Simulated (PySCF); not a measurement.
These 4 structures share the formula [C4H7O]- (charge -1). Computed with PBE0-D3(BJ)/def2-SVP geometry optimisation, gas phase (PySCF). Energies are electronic, without zero-point or thermal terms, for one conformer each. No frequencies were run at this level. Point groups hold within 0.08 Å.

Question: Rank from lowest to highest electronic energy at this level (kJ/mol).
A. `[CH3:1][CH2:2]/[CH:3]=[CH:4]\[O-:5]` (charge -1) with C1–C2–C3–C4 113°
B. `[CH2:1]=[CH:2][C@H:3]([CH3:4])[O-:5]` (charge -1) with C1–C2–C3–C4 -117°
C. `C/C([O-])=C/C`
D. `[CH2:1]=[C:2]([O-:3])[CH2:4][CH3:5]` (charge -1) with C1–C2–C4–C5 -131°

Answer: C (0.0), D (4.4), A (12.4), B (127.8).

Neighbours under 21 kJ/mol apart (C/C=C(/C)[O-] and C=C([O-])CC; C=C([O-])CC and CC/C=C\[O-]) can change places with a better method, another conformer or zero-point energy.

```csv
SMILES,E (Eh),E rel (kJ/mol),dipole about centre of mass (D),point group,"A, B, C (MHz)"
C/C=C(/C)[O-],-231.41926,0.0,1.88,Cs,"9875, 3677, 2772"
C=C([O-])CC,-231.41760,4.4,3.83,C1,"8759, 3974, 3044"
CC/C=C\[O-],-231.41453,12.4,3.71,C1,"12256, 2794, 2551"
C=C[C@H](C)[O-],-231.37060,127.8,3.33,C1,"8604, 3680, 2901"
```

Question: How do the relative energies change in single points at PBE0/pcSseg-1 (no added dispersion term) on the same geometries?

Answer: 
```tsv
SMILES	PBE0-D3(BJ)/def2-SVP (kJ/mol)	PBE0/pcSseg-1 (kJ/mol)	shift
C/C=C(/C)[O-]	0.0	0.0	0.0
C=C([O-])CC	4.4	4.4	0.0
CC/C=C\[O-]	12.4	13.5	+1.1
C=C[C@H](C)[O-]	127.8	120.1	-7.7
```

Each column counts from its own lowest isomer. The order is unchanged; the largest shift is 7.7 kJ/mol.

Question: As an exercise, what shares would exp(−E/RT) give at 298.15 K from these electronic energies alone (no entropy, no degeneracies)?

Answer: RT = 2.479 kJ/mol: C/C=C(/C)[O-] 84.8 %, C=C([O-])CC 14.6 %, CC/C=C\[O-] 0.6 %, C=C[C@H](C)[O-] under 0.1 %.

Wall time of the runs with 12 atoms in the input: PBE0/pcSseg-1 NMR shielding (4 runs), 7.5 to 12 s each; PBE0-D3(BJ)/def2-SVP geometry optimisation (4 runs), 15 to 40 s each. They ran on one thread (processor not recorded). The times give a sense of scale, and aren't a controlled comparison.
